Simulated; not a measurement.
Input file:

```yaml
crystal:
  periodic: [false, false, false]
  atoms:
    - {symbol: C, position_ang: [0.000000, -0.455922, 1.539155]}
    - {symbol: Si, position_ang: [0.000000, 0.398384, -0.014871]}
    - {symbol: C, position_ang: [0.000000, -0.475649, -1.504382]}
basis:
  gaussian: {orbitals: 6-31G}
correlation: {method: fic_mrcisd_q, electrons: outside_noble_gas, active_space: {window: {electrons: 4, orbitals: 4}}}
magnetization: {spin_polarized: true, initial_magnetization: 2}
```

```sh
$ dft run in.yaml --threads 1 --pin off --events-out ev --progress --plain --max-ram 2393MiB
```

Task: One thing in this input was set wrong on purpose, beside settings that are merely unusual. What is the gravest fault, and what does the program do?

Result: Active space on unrestricted orbitals. How the run ends: refused.
```
Error: invalid value for `correlation.active_space`: it starts from restricted Hartree–Fock orbitals; set hamiltonian.xc: hf without magnetization.spin_polarized
```

Time and hardware: the run behind this (3 atoms in its input) lasted 0.03 s of wall time on one thread of Arm Neoverse V1. The host was shared, and the program was a development build.
